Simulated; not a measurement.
We consider rock-salt SrS, described by r²SCAN-D4 (plane waves, PAW).

Settings: plane-wave cutoff 560 eV, 10×10×10 k mesh, Fermi–Dirac smearing 0.01 eV, scalar-relativistic PAW data made under PBE.

Cell (relaxed at this level):

Space group Fm-3m (No. 225); a = 6.025 Å, b = 6.025 Å, c = 6.025 Å, α = 90.00°, β = 90.00°, γ = 90.00°

| atom | site | symmetry | x | y | z |
|---|---|---|---|---|---|
| Sr | 4a | m-3m | 0.0000 | 0.0000 | 0.0000 |
| S | 4b | m-3m | 0.5000 | 0.5000 | 0.5000 |
(The calculation used a cell of 2 atoms; values per cell refer to that cell.)

Question: Estimate the band gap, smallest direct gap on the k points sampled and direct gap at Γ that the calculation returns.

Answer: 
- band gap: 2.90 eV
- smallest direct gap on the k points sampled: 3.38 eV
- direct gap at Γ: 4.37 eV

Spin–orbit coupling is not included.

Static lattice: no zero-point or thermal effects.

The program is a code for electronic structure.
